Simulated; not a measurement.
# CH8BN: structure from calculated spectroscopic constants

These gas-phase data were calculated for one isomer of CH8BN at B3LYP-D3(BJ)/def2-SVP (harmonic, unscaled wavenumbers; equilibrium rotational constants with average atomic masses):

- rotational constants: 25.79, 7.504, 6.58 GHz
- all wavenumbers above 1500 cm⁻¹: 3567, 3550, 3443, 3084, 3035, 2979, 2440, 2399, 1626, 1622
- dipole moment: 5.01 D (PBE0/def2-TZVPD)

Candidates:

(1) `[BH3-][NH2+]C`, a singlet
(2) `C[BH2-][NH3+]`, a singlet

**Question.** Assign the data to one candidate and say why.

**Answer.** Candidate (2). 3 modes lie between 3250 and 3800 cm⁻¹, one for each N–H bond, while (1) has 2.

The same quantities for all candidates:

```tsv
	rotational constants (GHz)	wavenumbers above 1500 cm⁻¹	dipole (D)	E above the lowest, B3LYP-D3(BJ)/def2-SVP (kcal/mol)
(1)	28.21, 8.287, 7.344	3534, 3474, 3172, 3147, 3049, 2472, 2470, 2398, 1626	5.29	10.1
(2)	25.79, 7.504, 6.58	3567, 3550, 3443, 3084, 3035, 2979, 2440, 2399, 1626, 1622	5.01	0.0
```

Harmonic stretches to hydrogen usually lie a few per cent above observed fundamentals. Programs: an electronic-structure code.

Time and hardware: 6 timed runs behind this (inputs of 11 atoms) took 3.9 to 81 s of wall time each (median 10 s), on one thread of Intel Xeon 6975P-C (Granite Rapids). Launch command: `dft run input.yaml --threads 1 --pin off --max-ram 2610MiB --events-out events.jsonl --progress --plain --runs-dir runs`. The hosts were shared, and the program was a development build.
